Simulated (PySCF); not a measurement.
hydrogen fluoride, triplet, at the geometry of the source list (a higher spin typed on purpose: for a closed-shell molecule this is an excited state). Base run: CAMB3LYP/def2-TZVP in PySCF.

The PySCF input:
```python
from pyscf import gto, scf, dft

mol = gto.Mole()
mol.atom = '''
    F     0.46630000    0.00000000    0.00000000
    H    -0.46630000    0.00000000    0.00000000
'''
mol.basis = 'def2-tzvp'
mol.spin = 2
mol.verbose = 3
mol.build()

mf = dft.UKS(mol)
mf.xc = 'camb3lyp'
mf.kernel()
mf.analyze()
```

The base run was repeated with changes; each row names its change, and settings that it needs were set with it.

```
change                                                                                                                  ΔE vs base (µEh)  fitting functions  dipole (D)
----------------------------------------------------------------------------------------------------------------------  ----------------  -----------------  ----------
base                                                                                                                                 0.0                  -        2.46
only_dfj = on; auxbasis = def2-universal-jfit                                                                                       -102                 60        2.46
auxbasis = even-tempered beta=3.0                                                                                                   -137                130        2.46
auxbasis = autoaux                                                                                                                  -4.8                221        2.46
auxbasis = cc-pvdz-jkfit                                                                                                            -108                 93        2.46
auxbasis = def2-svp-ri                                                                                                             -4755                 62        2.46
auxbasis = even-tempered beta=2.0                                                                                                   -6.0                199        2.46
auxbasis = def2-universal-jfit                                                                                                       763                 60        2.46
exchange = seminumerical (SGX) (with mf = sgx.sgx_fit(mf, auxbasis='def2-universal-jfit'); with mf.with_df.dfj = True)              -102                 60        2.46
auxbasis = cc-pvtz-ri                                                                                                               -161                111        2.46
```

A fitting set is made for a task (jfit for Coulomb, jkfit for Coulomb and exchange, ri for correlation) and for a family of orbital bases.

Open shells are given as the SCF converged; they aren't shown to be the lowest states, and a large step between rows can be another state.
